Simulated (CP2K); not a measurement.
**C2H4FO (SMILES [CH2]OCF): RM1**

What is the vertical ionisation energy of C2H4FO at RM1? 

Program for the calculation: CP2K 2026.2.

2 further runs of the same task are left out: 2 set aside as unsound or not needed.

**1. Starting point**

C2H4FO: 8 atoms, total charge 0, spin state doublet. SMILES: `[CH2]OCF`. The coordinates come from a GFN2-xTB relaxation. This is one conformer, not always the lowest.

Bond lengths: C1–O2 1.371 Å, O2–C3 1.368 Å, C3–F4 1.376 Å, C1–H5 1.074 Å, C1–H6 1.070 Å, C3–H7 1.096 Å, C3–H8 1.103 Å. Angles: C1–O2–C3 116.4°, O2–C3–F4 111.1°, O2–C1–H5 119.4°, O2–C1–H6 113.4°, O2–C3–H7 108.1°, O2–C3–H8 113.0°, F4–C3–H7 107.0°, F4–C3–H8 105.7°, H5–C1–H6 122.1°, H7–C3–H8 111.7°.

**2. Energy and gradient at RM1**

File gas.inp:

```
&GLOBAL
 PROJECT gas
 RUN_TYPE ENERGY_FORCE
 PRINT_LEVEL MEDIUM
&END GLOBAL
&FORCE_EVAL
 METHOD Quickstep
 &DFT
  MULTIPLICITY 2
  SPIN_POLARIZED T
  &QS
   METHOD RM1
   EPS_DEFAULT 1.0E-10
   &SE
    &COULOMB
     CUTOFF [angstrom] 50
     RC_RANGE [angstrom] 0
    &END COULOMB
    &EXCHANGE
     CUTOFF [angstrom] 50
     RC_RANGE [angstrom] 0
    &END EXCHANGE
   &END SE
  &END QS
  &POISSON
   PERIODIC NONE
   POISSON_SOLVER ANALYTIC
  &END POISSON
  &SCF
   SCF_GUESS ATOMIC
   EPS_SCF 1.0E-07
   MAX_SCF 150
   ADDED_MOS 4
   &DIAGONALIZATION
    ALGORITHM STANDARD
   &END DIAGONALIZATION
   &MIXING
    METHOD DIRECT_P_MIXING
    ALPHA 0.4
   &END MIXING
  &END SCF
  &PRINT
   &MOMENTS
    PERIODIC F
    REFERENCE COM
    MAX_MOMENT 1
   &END MOMENTS
   &MO ON
    ENERGIES T
    OCCUPATION_NUMBERS T
    NDIGITS 6
    &EACH
     QS_SCF 0
    &END EACH
    ADD_LAST NUMERIC
   &END MO
   &HIRSHFELD OFF
   &END HIRSHFELD
  &END PRINT
 &END DFT
 &SUBSYS
  &CELL
   ABC 10 11.9 9.8
   PERIODIC NONE
  &END CELL
  &COORD
   C     -0.192180     1.316400    -0.133730
   O     -0.741060     0.130060     0.279230
   C      0.089300    -0.957440     0.276260
   F      0.414800    -1.328010    -1.008520
   H      0.742260     1.309030    -0.662380
   H     -0.913050     2.097200    -0.262020
   H     -0.449170    -1.798890     0.726260
   H      1.049100    -0.768350     0.784890
  &END COORD
  &TOPOLOGY
   &CENTER_COORDINATES
   &END CENTER_COORDINATES
  &END TOPOLOGY
 &END SUBSYS
 &PRINT
  &FORCES ON
  &END FORCES
 &END PRINT
&END FORCE_EVAL
```

The run is started by

```console
$ OMP_NUM_THREADS=1 cp2k.psmp -i gas.inp > gas.out 2>&1
```

The log of the run:

```text
CP2K| version string:                                       CP2K version 2026.2
[...]
 GLOBAL| Method name                                                        CP2K
[...]
 GLOBAL| Run type                                                   ENERGY_FORCE
[...]
                             - Atoms:                                          8
[...]
                             - Spherical basis functions:                     20
[...]
 Number of electrons:                                                         13
[...]
     1 P_Mix/Diag. 0.40E+00    0.0     0.37251062       -35.1123751896 -3.51E+01
[...]
    24 DIIS/Diag.  0.64E-07    0.0     0.00000003       -40.8023135870 -1.71E-13
  *** SCF run converged in    24 steps ***
  Core-core repulsion energy [eV]:                           1709.25237348169321
  Core Hamiltonian energy [eV]:                             -1831.37983266396100
  Two-electron integral energy [eV]:                        -1976.31991613645778
  Electronic energy [eV]:                                   -2819.53979073218989
  Total energy [eV]:                                        -1110.28741725049667
  Atomic reference energy [eV]:                              1107.47373132191319
  Heat of formation [kcal/mol]:                               -64.88514408087993
[...]
 SE_DIPOLE| Moment [Debye]         -0.70954047      -0.24077404      -0.90177095
 SE_DIPOLE| Derivative [a.u.]       0.00000000       0.00000000       0.00000000
 ENERGY| Total FORCE_EVAL ( QS ) energy [hartree]            -40.802313586965376
 FORCES| Atomic forces [hartree/bohr]
 FORCES|   Atom     x               y               z               |f|
 FORCES|      1 -8.09547695E-03 -3.02823710E-02 -3.10864650E-03   3.14995623E-02
 FORCES|      2 -1.71472471E-02  4.18948408E-02 -1.21538033E-02   4.68713207E-02
 FORCES|      3  3.83838631E-02 -3.38965335E-02 -2.91253699E-02   5.89116551E-02
 FORCES|      4 -1.52241988E-02  1.77321954E-02  2.40273852E-02   3.35189830E-02
 FORCES|      5  7.06062045E-03  5.40812038E-03  2.40250314E-04   8.89706960E-03
 FORCES|      6 -3.98143590E-03  4.07321738E-03  4.45758837E-03   7.23277442E-03
 FORCES|      7 -7.80768058E-03 -4.04445606E-03  7.48528638E-03   1.15475977E-02
 FORCES|      8  6.81155583E-03 -8.85013400E-04  8.17730945E-03   1.06793694E-02
 FORCES| Sum     5.55111512E-16  1.94289029E-16  9.71445147E-17
 FORCES| Total atomic force                                       5.96099048E-16
[...]
```

Run time: 0.46 s. Hardware: 1 thread of Arm Neoverse N1, shared host; peak memory 0.14 GiB.

**3. The singlet cation**

File molecule.inp:

```
&global
  project_name molecule
  run_type ENERGY_FORCE
  print_level MEDIUM
&end global

&force_eval
  method QUICKSTEP
  &dft
    charge 1
    multiplicity 1
    &qs
      method RM1
      eps_default 1.0E-10
      &se
        &coulomb
          cutoff [angstrom] 50
          rc_range [angstrom] 0
        &end coulomb
        &exchange
          cutoff [angstrom] 50
          rc_range [angstrom] 0
        &end exchange
      &end se
    &end qs
    ! isolated system
    &poisson
      periodic NONE
      poisson_solver ANALYTIC
    &end poisson
    &scf
      scf_guess ATOMIC
      eps_scf 1.0E-07
      max_scf 30
      &ot ON
        minimizer DIIS
        preconditioner FULL_SINGLE_INVERSE
      &end ot
      &outer_scf
        eps_scf 1.0E-07
        max_scf 8
      &end outer_scf
    &end scf
    ! extra output
    &print
      &moments
        periodic F
        reference COM
        max_moment 1
      &end moments
      &mo_cubes
        nlumo 1
        nhomo -1
        write_cube F
      &end mo_cubes
      &hirshfeld OFF
      &end hirshfeld
    &end print
  &end dft
  &subsys
    ! box in angstrom
    &cell
      abc [angstrom] 10 11.9 9.8
      periodic NONE
    &end cell
    &coord
      C     -0.192180     1.316400    -0.133730
      O     -0.741060     0.130060     0.279230
      C      0.089300    -0.957440     0.276260
      F      0.414800    -1.328010    -1.008520
      H      0.742260     1.309030    -0.662380
      H     -0.913050     2.097200    -0.262020
      H     -0.449170    -1.798890     0.726260
      H      1.049100    -0.768350     0.784890
    &end coord
    &topology
      &center_coordinates
      &end center_coordinates
    &end topology
  &end subsys
  ! extra output
  &print
    &forces ON
    &end forces
  &end print
&end force_eval
```

The run is started by

```console
$ OMP_NUM_THREADS=1 cp2k.psmp -i molecule.inp > molecule.out 2>&1
```

The log of the run:

```text
CP2K| version string:                                       CP2K version 2026.2
[...]
 GLOBAL| Method name                                                        CP2K
[...]
 GLOBAL| Run type                                                   ENERGY_FORCE
[...]
                             - Atoms:                                          8
[...]
                             - Spherical basis functions:                     20
[...]
 Number of electrons:                                                         24
[...]
     1 OT DIIS     0.80E-01    0.0     0.42831469       -35.6328128386 -3.56E+01
[...]
    16 OT DIIS     0.80E-01    0.0     0.00000006       -40.4811285385 -7.11E-13
  *** SCF run converged in    16 steps ***
  Core-core repulsion energy [eV]:                           1709.25237348169321
  Core Hamiltonian energy [eV]:                             -1791.99768776968062
  Two-electron integral energy [eV]:                        -2037.60442664142806
  Electronic energy [eV]:                                   -2810.79990109039454
  Total energy [eV]:                                        -1101.54752760870156
  Atomic reference energy [eV]:                              1107.47373132191319
  Heat of formation [kcal/mol]:                               136.66151501775960
[...]
 SE_DIPOLE| Moment [Debye]         -0.26604478      -5.36552476      -1.86648145
 SE_DIPOLE| Derivative [a.u.]       0.00000000       0.00000000       0.00000000
 *** WARNING in qs_scf_post_se.F:140 :: Printing of MO cube files not ***
 *** implemented for Semi-Empirical method.                           ***
 ENERGY| Total FORCE_EVAL ( QS ) energy [hartree]            -40.481128538536275
 FORCES| Atomic forces [hartree/bohr]
 FORCES|   Atom     x               y               z               |f|
 FORCES|      1 -5.80425195E-02 -1.07170828E-01  1.09761716E-03   1.21884064E-01
 FORCES|      2  1.10706332E-02  1.32442383E-01 -3.15724379E-02   1.36602938E-01
 FORCES|      3  5.81421862E-02 -6.99911096E-02 -3.99189427E-02   9.93619204E-02
 FORCES|      4 -2.00882931E-02  2.62085460E-02  3.46547384E-02   4.78683434E-02
 FORCES|      5  2.33523355E-02  7.67854099E-03  2.56259801E-03   2.47155512E-02
 FORCES|      6 -1.09337822E-02  1.86423518E-02  1.15633040E-02   2.45111173E-02
 FORCES|      7 -1.23022379E-02 -7.67183388E-03  1.03246886E-02   1.77989125E-02
 FORCES|      8  8.80167774E-03 -1.38050771E-04  1.12884344E-02   1.43149342E-02
 FORCES| Sum     8.04911693E-16 -5.96744876E-16  7.63278329E-16
 FORCES| Total atomic force                                       1.25959561E-15
[...]
```

It took 0.88 s on 1 thread of Arm Neoverse N1, shared host; peak memory 0.14 GiB.

**4. What came out**

Level: RM1.

```
                                                 quantity           value
                             doublet C2H4FO: total energy    -40.80231 Eh
                            doublet C2H4FO: dipole moment          1.17 D
       doublet C2H4FO: HOMO energy (highest over α and β)        -9.16 eV
        doublet C2H4FO: LUMO energy (lowest over α and β)         1.18 eV
doublet C2H4FO: heat of formation at this unrelaxed shape  -64.9 kcal/mol
                 doublet C2H4FO: largest force on an atom      3.029 eV/Å
                             singlet cation: total energy    -40.48113 Eh
singlet cation: heat of formation at this unrelaxed shape  136.7 kcal/mol
                 singlet cation: largest force on an atom      7.024 eV/Å
       vertical ionisation energy (to the singlet cation)        8.740 eV
```

In words: Removing an electron at fixed nuclei costs 8.74 eV (843 kJ/mol). The largest force (doublet C2H4FO) is 3.03 eV/Å: the shape isn't a stationary point for this species at this level. Only the singlet of the ionised species was computed; a triplet could lie lower.
